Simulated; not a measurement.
Input for the program: FCI/cc-pVDZ on LiH, a point of a bond scan (R = 2.784 Å).

Input:
```yaml
crystal:
  periodic: [false, false, false]
  atoms:
    - {symbol: Li, position_ang: [-0.00000000, -0.00000000, -0.39767504]}
    - {symbol: H, position_ang: [0.00000000, 0.00000000, 2.38605024]}
basis:
  gaussian:
    orbitals: cc-pVDZ
magnetization: {spin_polarized: false}
correlation: {method: fci, electrons: outside_noble_gas}
```

What total energy does the run end on?

-7.9646 hartree.
